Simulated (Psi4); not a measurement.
# C2H5Mg (SMILES C[CH2][Mg]): UM06-2X/def2-SVPD, part 2 of 2

Psi4 1.11. The steps go on from the part before.

## (3) The quartet: the energy at UM06-2X/def2-SVPD

c2h5mg.inp

```
memory 1600 mb

molecule molecule1 {
  0 4
  C     -0.504000     0.584100    -0.268400
  C      0.312100    -0.638400     0.131900
  Mg     2.136000    -0.216800     1.176100
  H     -1.426400     0.315800    -0.799200
  H      0.054600     1.252400    -0.931000
  H     -0.804700     1.179700     0.599100
  H      0.592000    -1.230700    -0.747400
  H     -0.267500    -1.303400     0.783000
  symmetry c1
}

set basis def2-SVPD
set reference uks
set puream true
set e_convergence 1e-09
set d_convergence 1e-08
set scf_type pk
set dft_radial_points 99
set dft_spherical_points 590
set maxiter 200

result, w = energy('m06-2x', return_wfn=True)
oeprop(w, 'DIPOLE', 'MULLIKEN_CHARGES', 'QUADRUPOLE')
print_variables()
```

On the command line:

```
$ psi4 c2h5mg.inp c2h5mg.out -n 1
```

c2h5mg.out:

```text
Psi4 1.11 release

   => Loading Basis Set <=

    Name: DEF2-SVPD
    Role: ORBITAL
    Keyword: BASIS

         ---------------------------------------------------------
                                   SCF
                              UKS Reference
                        1 Threads,   1525 MiB Core
         ---------------------------------------------------------

  ==> Geometry <==

    Molecular point group: c1
    Full point group: C1

    Geometry (in Angstrom), charge = 0, multiplicity = 4:

       Center              X                  Y                   Z               Mass
    ------------   -----------------  -----------------  -----------------  -----------------
         C           -1.391571835518     0.690392741253    -0.748685438245    12.000000000000
         C           -0.575471835518    -0.532107258747    -0.348385438245    12.000000000000
         MG           1.248428164482    -0.110507258747     0.695814561755    23.985041697000
         H           -2.313971835518     0.422092741253    -1.279485438245     1.007825032230
         H           -0.832971835518     1.358692741253    -1.411285438245     1.007825032230
         H           -1.692271835518     1.285992741253     0.118814561755     1.007825032230
         H           -0.295571835518    -1.124407258747    -1.227685438245     1.007825032230
         H           -1.155071835518    -1.197107258747     0.302714561755     1.007825032230

  Running in c1 symmetry.

  Rotational constants: A =      1.04649  B =      0.16379  C =      0.14943 [cm^-1]
  Rotational constants: A =  31372.85605  B =   4910.25601  C =   4479.80913 [MHz]
  Nuclear repulsion =   76.807664808408987

  Charge       = 0
  Multiplicity = 4
  Electrons    = 29
  Nalpha       = 16
  Nbeta        = 13

  ==> Algorithm <==

  SCF Algorithm Type is PK.
  DIIS enabled.
  MOM disabled.
  Fractional occupation disabled.
  Guess Type is SAD.
  Energy threshold   = 1.00e-09
  Density threshold  = 1.00e-08
  Integral threshold = 1.00e-12

  ==> Primary Basis <==

  Basis Set: DEF2-SVPD
    Blend: DEF2-SVPD
    Number of shells: 45
    Number of basis functions: 101
    Number of Cartesian functions: 106
    Spherical Harmonics?: true
    Max angular momentum: 2

  ==> DFT Potential <==

   => LibXC <=

    Version 7.1.2

   => Composite Functional: M06-2X <=

    Deriv               =              1
    GGA                 =           TRUE
    Meta                =           TRUE

    Exchange Hybrid     =           TRUE
    MP2 Hybrid          =          FALSE

   => Exchange Functionals <=

    1.0000   XC_HYB_MGGA_X_M06_2X

   => Exact (HF) Exchange <=

    0.5400               HF

   => Correlation Functionals <=

    1.0000   XC_MGGA_C_M06_2X

   => LibXC Density Thresholds  <==

    XC_MGGA_C_M06_2X:  1.00E-12
    XC_HYB_MGGA_X_M06_2X:  1.00E-15

   => Molecular Quadrature <=

    Radial Scheme          =       TREUTLER
    Pruning Scheme         =           NONE
    Nuclear Scheme         =       TREUTLER

    Blocking Scheme        =         OCTREE
    BS radius alpha        =              1
    Pruning alpha          =              1
    Radial Points          =             99
    Spherical Points       =            590
    Total Points           =         444816
    Total Blocks           =           3181
    Max Points             =            256
    Max Functions          =            100
    Weights Tolerance      =       1.00E-15

  ==> Integral Setup <==

  Using in-core PK algorithm.
   Calculation information:
      Number of atoms:                   8
      Number of AO shells:              45
      Number of primitives:             77
      Number of atomic orbitals:       106
      Number of basis functions:       101

      Integral cutoff                 1.00e-12
      Number of threads:                 1

  Performing in-core PK
  Using 26537952 doubles for integral storage.
  We computed 527746 shell quartets total.
  Whereas there are 536130 unique shell quartets.

  ==> DiskJK: Disk-Based J/K Matrices <==

    J tasked:                  Yes
    K tasked:                  Yes
    wK tasked:                  No
    Memory [MiB]:              793
    Schwarz Cutoff:          1E-12

  Cached 11.1% of DFT collocation blocks in 0.334 [GiB].

  Minimum eigenvalue in the overlap matrix is 3.7281008097E-04.
  Reciprocal condition number of the overlap matrix is 3.8115830104E-05.
    Using symmetric orthogonalization.

  ==> Pre-Iterations <==

  SCF Guess: Superposition of Atomic Densities via on-the-fly atomic UHF (no occupation information).

   -------------------------
    Irrep   Nso     Nmo
   -------------------------
     A        101     101
   -------------------------
    Total     101     101
   -------------------------

  ==> Iterations <==

                        Total Energy        Delta E     RMS |[F,P]|

   @UKS iter SAD:  -278.47465900964966   -2.78475e+02   0.00000e+00
   @UKS iter   1:  -278.73361283487571   -2.58954e-01   5.16733e-03 DIIS/ADIIS
   @UKS iter   2:  -278.77839589886679   -4.47831e-02   4.59580e-03 DIIS/ADIIS
   @UKS iter   3:  -278.90157840432676   -1.23183e-01   2.86240e-04 DIIS/ADIIS
   @UKS iter   4:  -278.90318644301038   -1.60804e-03   1.30648e-04 DIIS/ADIIS
   @UKS iter   5:  -278.90353465937562   -3.48216e-04   5.84049e-05 DIIS
   @UKS iter   6:  -278.90361422664034   -7.95673e-05   3.13693e-05 DIIS
   @UKS iter   7:  -278.90362967372943   -1.54471e-05   6.73617e-06 DIIS
   @UKS iter   8:  -278.90363087379745   -1.20007e-06   2.77092e-06 DIIS
   @UKS iter   9:  -278.90363115673938   -2.82942e-07   1.09055e-06 DIIS
   @UKS iter  10:  -278.90363122858878   -7.18494e-08   6.84068e-07 DIIS
   @UKS iter  11:  -278.90363124377706   -1.51883e-08   5.34176e-07 DIIS
   @UKS iter  12:  -278.90363125029143   -6.51437e-09   1.42189e-07 DIIS
   @UKS iter  13:  -278.90363125100487   -7.13442e-10   3.64919e-08 DIIS
   @UKS iter  14:  -278.90363125103994   -3.50724e-11   1.61726e-08 DIIS
   @UKS iter  15:  -278.90363125104528   -5.34328e-12   6.71316e-09 DIIS
  Energy and wave function converged.

  ==> Post-Iterations <==

   Electrons on quadrature grid:
      Nalpha   =   16.0000006493 ; deviation = 6.493e-07
      Nbeta    =   12.9999994015 ; deviation = -5.985e-07
      Ntotal   =   29.0000000507 ; deviation = 5.072e-08

   @Spin Contamination Metric:   4.362923536E-03
   @S^2 Expected:                3.750000000E+00
   @S^2 Observed:                3.754362924E+00
   @S   Expected:                1.500000000E+00
   @S   Observed:                1.500000000E+00

    Orbital Energies [Eh]
    ---------------------

    Alpha Occupied:

       1A    -47.614710     2A    -10.629137     3A    -10.587525
       4A     -3.363378     5A     -2.055747     6A     -2.053669
       7A     -2.053265     8A     -0.899561     9A     -0.745179
      10A     -0.566531    11A     -0.542426    12A     -0.493746
      13A     -0.457561    14A     -0.406798    15A     -0.217120
      16A     -0.113485

    Alpha Virtual:

      17A     -0.022498    18A      0.014835    19A      0.051316
      20A      0.061245    21A      0.065798    22A      0.068454
      23A      0.102410    24A      0.114587    25A      0.114620
      26A      0.117758    27A      0.131505    28A      0.163209
      29A      0.165245    30A      0.171548    31A      0.185849
      32A      0.189396    33A      0.195724    34A      0.210820
      35A      0.244724    36A      0.253920    37A      0.282044
      38A      0.296427    39A      0.298780    40A      0.302622
      41A      0.314361    42A      0.341982    43A      0.342487
      44A      0.357236    45A      0.365727    46A      0.375861
      47A      0.386580    48A      0.398374    49A      0.404022
      50A      0.405797    51A      0.415922    52A      0.420251
      53A      0.437045    54A      0.463265    55A      0.476660
      56A      0.487470    57A      0.502781    58A      0.515142
      59A      0.529715    60A      0.531616    61A      0.549844
      62A      0.555185    63A      0.607857    64A      0.849236
      65A      0.863924    66A      0.922298    67A      0.925372
      68A      0.954386    69A      0.987026    70A      1.009606
      71A      1.011499    72A      1.042646    73A      1.079135
      74A      1.177624    75A      1.188681    76A      1.235328
      77A      1.579818    78A      1.585064    79A      1.619124
      80A      1.654632    81A      1.700195    82A      1.748846
      83A      1.793738    84A      1.863796    85A      1.918761
      86A      1.935795    87A      1.962472    88A      2.025824
      89A      2.029650    90A      2.178414    91A      2.259342
      92A      2.341107    93A      2.430853    94A      2.488421
      95A      2.586827    96A      2.588323    97A      2.767243
      98A      2.913423    99A      2.997371   100A      3.065044
     101A      3.103436

    Beta Occupied:

       1A    -47.607801     2A    -10.621258     3A    -10.586842
       4A     -3.353592     5A     -2.050129     6A     -2.049457
       7A     -2.043642     8A     -0.875360     9A     -0.718244
      10A     -0.553609    11A     -0.508755    12A     -0.478664
      13A     -0.451101

    Beta Virtual:

      14A     -0.173909    15A     -0.051983    16A     -0.028233
      17A     -0.021956    18A      0.031517    19A      0.063584
      20A      0.082994    21A      0.085866    22A      0.110053
      23A      0.118148    24A      0.157965    25A      0.160533
      26A      0.173833    27A      0.175024    28A      0.185327
      29A      0.187812    30A      0.193319    31A      0.218579
      32A      0.235638    33A      0.244247    34A      0.275182
      35A      0.292168    36A      0.297874    37A      0.310627
      38A      0.322889    39A      0.328076    40A      0.340814
      41A      0.351174    42A      0.365272    43A      0.369641
      44A      0.375594    45A      0.382402    46A      0.395623
      47A      0.408428    48A      0.414002    49A      0.420871
      50A      0.426064    51A      0.454529    52A      0.459143
      53A      0.470493    54A      0.471855    55A      0.497452
      56A      0.499093    57A      0.508507    58A      0.534722
      59A      0.563890    60A      0.580552    61A      0.630610
      62A      0.641828    63A      0.662270    64A      0.854656
      65A      0.876180    66A      0.925554    67A      0.937473
      68A      0.987257    69A      1.010557    70A      1.013467
      71A      1.032001    72A      1.040439    73A      1.083993
      74A      1.190614    75A      1.200047    76A      1.240622
      77A      1.593558    78A      1.609028    79A      1.623391
      80A      1.671374    81A      1.697435    82A      1.797150
      83A      1.800531    84A      1.883921    85A      1.930692
      86A      1.943952    87A      1.973160    88A      2.035745
      89A      2.040270    90A      2.195254    91A      2.278413
      92A      2.358337    93A      2.463869    94A      2.502837
      95A      2.596377    96A      2.605652    97A      2.792276
      98A      2.944935    99A      3.020884   100A      3.071823
     101A      3.120521

    Final Occupation by Irrep:
              A
    DOCC [    13 ]
    SOCC [     3 ]
    NA   [    16 ]
    NB   [    13 ]

  @UKS Final Energy:  -278.90363125104528

   => Energetics <=

    Nuclear Repulsion Energy =             76.8076648084089868
    One-Electron Energy =                -535.4002994511383804
    Two-Electron Energy =                 193.5423623511876769
    DFT Exchange-Correlation Energy =     -13.8533589595035576
    Empirical Dispersion Energy =           0.0000000000000000
    VV10 Nonlocal Energy =                  0.0000000000000000
    Total Energy =                       -278.9036312510453399

  UHF NO Occupations:
  HONO-2 :   14  A 1.0000000
  HONO-1 :   15  A 1.0000000
  HONO-0 :   16  A 1.0000000
  LUNO+0 :   17  A 0.0008686
  LUNO+1 :   18  A 0.0005657
  LUNO+2 :   19  A 0.0004400
  LUNO+3 :   20  A 0.0002291

Computation Completed

Properties will be evaluated at   0.000000,   0.000000,   0.000000 [a0]

Properties computed using the SCF density matrix

 Multipole Moments:

 ------------------------------------------------------------------------------------
     Multipole            Electronic (a.u.)      Nuclear  (a.u.)        Total (a.u.)
 ------------------------------------------------------------------------------------

 L = 1.  Multiply by 2.5417464519 to convert [e a0] to [Debye]
 Dipole X            :          4.4458389           -5.8789063           -1.4330674
 Dipole Y            :         -0.8044809            0.6971001           -0.1073808
 Dipole Z            :          2.4585844           -3.2684282           -0.8098438
 Magnitude           :                                                    1.6495635

 ------------------------------------------------------------------------------------

	total time  =        103 seconds =       1.72 minutes

Properties will be evaluated at   0.000000,   0.000000,   0.000000 [a0]
OEProp: No title given, name of density matrix used for the following properties is 'SCF alpha density'

 Multipole Moments:

 ------------------------------------------------------------------------------------
     Multipole            Electronic (a.u.)      Nuclear  (a.u.)        Total (a.u.)
 ------------------------------------------------------------------------------------

 L = 1.  Multiply by 2.5417464519 to convert [e a0] to [Debye]
 Dipole X            :          4.4458389           -5.8789063           -1.4330674
 Dipole Y            :         -0.8044809            0.6971001           -0.1073808
 Dipole Z            :          2.4585844           -3.2684282           -0.8098438
 Magnitude           :                                                    1.6495635

 L = 2.  Multiply by 1.3450342976 to convert [e a0^2] to [Debye ang]
 Quadrupole XX       :       -174.6896660          152.2786320          -22.4110340
 Quadrupole XY       :         30.7040351          -29.1122469            1.5917883
 Quadrupole XZ       :        -79.1336087           77.9438727           -1.1897360
 Quadrupole YY       :        -66.7638681           39.5694229          -27.1944452
 Quadrupole YZ       :         15.5539602          -14.9931002            0.5608600
 Quadrupole ZZ       :        -74.8762812           54.0769303          -20.7993509
 Traceless XX        :        -69.2463942           70.3036369            1.0572427
 Traceless YY        :         38.6794037          -42.4055722           -3.7261685
 Traceless ZZ        :         30.5669905          -27.8980648            2.6689258

 ------------------------------------------------------------------------------------
  Mulliken Charges: (a.u.)
   Center  Symbol    Alpha    Beta     Spin     Total
       1     C     2.84771  2.92056 -0.07285  0.23173
       2     C     3.63132  2.67315  0.95817 -0.30448
       3    MG     7.05789  5.02291  2.03498 -0.08080
       4     H     0.49933  0.42394  0.07539  0.07673
       5     H     0.51101  0.49055  0.02046 -0.00156
       6     H     0.51100  0.49053  0.02047 -0.00154
       7     H     0.47077  0.48907 -0.01830  0.04015
       8     H     0.47096  0.48927 -0.01831  0.03977

   Total alpha = 16.00000, Total beta = 13.00000, Total charge =  0.00000

  Variable Map:
  ----------------------------------------------------------------------------
  "CURRENT ENERGY"              =>    -278.903631251045
  "CURRENT REFERENCE ENERGY"    =>    -278.903631251045
  "DD SOLVATION ENERGY"         =>       0.000000000000
  "DFT FUNCTIONAL TOTAL ENERGY" =>    -278.903631251045
  "DFT TOTAL ENERGY"            =>    -278.903631251045
  "DFT VV10 ENERGY"             =>       0.000000000000
  "DFT XC ENERGY"               =>     -13.853358959504
  "GRID ELECTRONS ALPHA"        =>      16.000000649268
  "GRID ELECTRONS BETA"         =>      12.999999401457
  "GRID ELECTRONS TOTAL"        =>      29.000000050725
  "NUCLEAR REPULSION ENERGY"    =>      76.807664808409
  "ONE-ELECTRON ENERGY"         =>    -535.400299451138
  "PCM POLARIZATION ENERGY"     =>       0.000000000000
  "PE ENERGY"                   =>       0.000000000000
  "SCF ITERATION ENERGY"        =>    -278.903631251045
  "SCF ITERATIONS"              =>      15.000000000000
  "SCF TOTAL ENERGY"            =>    -278.903631251045
  "TWO-ELECTRON ENERGY"         =>     193.542362351188
  "XC GRID RADIAL POINTS"       =>      99.000000000000
  "XC GRID SPHERICAL POINTS"    =>     590.000000000000
  "XC GRID TOTAL POINTS"        =>  444816.000000000000

  Array Variable Map:
  ----------------------------------------------------------------------------
  "CURRENT DIPOLE"              =>      -1.433067403790 ... -0.809843803837 1 by 3
  "DIPOLE"                      =>      -1.433067403790 ... -0.809843803837 1 by 3
  "QUADRUPOLE"                  =>     -22.411034014514 ... -20.799350945352 1 by 6
  "SCF DIPOLE"                  =>      -1.433067403790 ... -0.809843803837 1 by 3
  "SCF TOTAL ENERGIES"          =>    -278.474659009650 ... -278.903631251045 1 by 16

    Psi4 run time: 0:01:43.38
```

Run time: 1.7 min. Hardware: 1 thread of Intel Xeon at 2.60GHz (Ice Lake), shared host; peak memory 0.78 GiB.

## (4) Results

The summary covers parts 1 to 2.

At UM06-2X/def2-SVPD:

```
                                        quantity          value
                           doublet: total energy  -279.06723 Eh
                          doublet: dipole moment         0.89 D
     doublet: HOMO energy (highest over α and β)       -5.33 eV
      doublet: LUMO energy (lowest over α and β)       -2.16 eV
                                   doublet: ⟨S²⟩          0.755
               doublet: largest force on an atom     0.189 eV/Å
                           quartet: total energy  -278.90363 Eh
                          quartet: dipole moment         4.19 D
     quartet: HOMO energy (highest over α and β)       -3.09 eV
                                   quartet: ⟨S²⟩          3.754
vertical energy of the quartet above the doublet       4.452 eV
```

At this shape the quartet lies 4.45 eV (103 kcal/mol) above the doublet.
